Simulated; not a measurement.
Geometry (Å), basis def2-TZVP:
```xyz
2

O     -0.01348     0.48991     0.38598
F     -0.01030    -0.53208    -0.41363
```

Output of a run of the program:

```
Functional definition: B3LYP
integrals: 0.01 GiB planned
307 factors; their error is unknown
mean field: 0.13 GiB planned
mean field evaluation 1: about -4759.8654 eV, gradient 1.6e1 eV
mean field evaluation 2: about -4758.8371 eV, gradient 2.5e1 eV
mean field evaluation 4: about -4760.6858 eV, gradient 1.4e0 eV
mean field evaluation 8: about -4760.6932 eV, gradient 3.5e-2 eV
mean field evaluation 16: about -4760.7069 eV, gradient 6.0e-5 eV
mean field -4760.70691213 eV, -174.9527520976 hartree, gradient 6.0e-5 eV, S^2 0.753034; 0 other end points of the search recorded, 0 dependent functions left out
the calculation of the forces begins
reference -4760.70702610 eV, -174.9527562859 hartree; 9, 8 occupied and 53, 54 virtual orbitals, 307 factors
relax step   1: F+E_penalty+E_count = -4760.71641182 eV  Δ(F+E_penalty+E_count) = +0.000e0 eV  max|allowed force component| = 1.886e0 eV/Å  Δτ_max = 0.0000 Å  (29 SCF iters, accepted)
these checks for a lower state are left out or cut short: starts, cluster_reference, orbital_swaps, neighbouring_geometries, increment
integrals: 0.01 GiB planned
307 factors; their error is unknown
mean field: 0.13 GiB planned
mean field -4760.75516142 eV, -174.9545252264 hartree, gradient 1.7e-5 eV, S^2 0.753119; 0 other end points of the search recorded, 0 dependent functions left out
the calculation of the forces begins
reference -4760.75527515 eV, -174.9545294058 hartree; 9, 8 occupied and 53, 54 virtual orbitals, 307 factors
relax step   2: F+E_penalty+E_count = -4760.76466000 eV  Δ(F+E_penalty+E_count) = -4.825e-2 eV  max|allowed force component| = 7.365e-1 eV/Å  Δτ_max = 0.0147 Å  (33 SCF iters, accepted)
these checks for a lower state are left out or cut short: starts, cluster_reference, orbital_swaps, neighbouring_geometries, increment
integrals: 0.01 GiB planned
307 factors; their error is unknown
mean field: 0.13 GiB planned
mean field evaluation 32: about -4760.7651 eV, gradient 1.6e-5 eV
mean field -4760.76509789 eV, -174.9548903851 hartree, gradient 1.6e-5 eV, S^2 0.753196; 0 other end points of the search recorded, 0 dependent functions left out
the calculation of the forces begins
reference -4760.76521145 eV, -174.9548945584 hartree; 9, 8 occupied and 53, 54 virtual orbitals, 307 factors
relax step   3: F+E_penalty+E_count = -4760.77459612 eV  Δ(F+E_penalty+E_count) = -9.936e-3 eV  max|allowed force component| = 7.553e-2 eV/Å  Δτ_max = 0.0098 Å  (36 SCF iters, accepted)
these checks for a lower state are left out or cut short: starts, cluster_reference, orbital_swaps, neighbouring_geometries, increment
integrals: 0.01 GiB planned
307 factors; their error is unknown
mean field: 0.13 GiB planned
mean field -4760.76521247 eV, -174.9548945957 hartree, gradient 1.3e-5 eV, S^2 0.753207; 0 other end points of the search recorded, 0 dependent functions left out
the calculation of the forces begins
reference -4760.76532601 eV, -174.9548987683 hartree; 9, 8 occupied and 53, 54 virtual orbitals, 307 factors
relax step   4: F+E_penalty+E_count = -4760.77471069 eV  Δ(F+E_penalty+E_count) = -1.146e-4 eV  max|allowed force component| = 2.343e-4 eV/Å  Δτ_max = 0.0012 Å  (36 SCF iters, accepted)
integrals: 0.01 GiB planned
307 factors; their error is unknown
mean field: 0.13 GiB planned
mean field evaluation 64: about -4760.7652 eV, gradient 5.9e-6 eV
mean field -4760.76521247 eV, -174.9548945957 hartree, gradient 1.3e-5 eV, S^2 0.753207; 1 other end points of the search recorded, 0 dependent functions left out
the calculation of the forces begins
reference -4760.76532601 eV, -174.9548987683 hartree; 9, 8 occupied and 53, 54 virtual orbitals, 307 factors
Total energy: -4760.77482423 eV, -174.9552478213 hartree
Atom 0 at    -0.013544     0.510130     0.401801 Å, force     0.000001    -0.000234    -0.000183 eV/Å
Atom 1 at    -0.010239    -0.552298    -0.429454 Å, force    -0.000001     0.000234     0.000183 eV/Å
Dipole moment:     0.000014    -0.004535    -0.003548 e Å
```

Write an input that produces this run.

One answer among several that fit: 
Input:
```yaml
crystal:
  periodic: [false, false, false]
  atoms:
    - {symbol: O, position_ang: [-0.01348156, 0.48990698, 0.38597878]}
    - {symbol: F, position_ang: [-0.01030180, -0.53207519, -0.41363195]}
basis:
  gaussian:
    orbitals: def2-TZVP
hamiltonian:
  xc: b3lyp
  dispersion: d3bj
magnetization: {spin_polarized: true, initial_magnetization: 1}
relax: {f_tol: 0.002, max_steps: 150}
```
